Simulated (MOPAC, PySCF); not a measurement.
CHF₃, SMILES `FC(F)F`, neutral singlet in the gas phase. 

Cartesian coordinates (Å):
SMILES: FC(F)F
```xyz
5

F      1.1465    -0.5551    -0.3855
C     -0.0021    -0.0017     0.0626
F     -1.0419    -0.6865    -0.4630
F     -0.0633     1.2750    -0.3764
H     -0.0392    -0.0317     1.1623
```
Charge 0, multiplicity 1.

All levels are single points at this geometry (PBE-D3(BJ)/def2-TZVPD); Pople sets use spherical d functions. Orbital energies aren't observables, and empty levels follow the basis.

```tsv
level	HOMO (eV)	LUMO (eV)	gap (eV)	dipole (D)	vertical IE, Delta-SCF (eV)
PBE-D3(BJ)/def2-TZVPD in PySCF	-9.58	-0.12	9.45	1.53	–
B3LYP/3-21G in PySCF	-10.24	3.51	13.75	1.57	–
HF/6-31G* in PySCF	-16.09	6.96	23.06	1.83	15.04
AM1 in MOPAC	-13.13	1.95	15.08	1.73	–
PM6 in MOPAC	-14.33	1.55	15.88	1.66	–
PM7 in MOPAC	-14.36	1.46	15.82	1.80	–
```
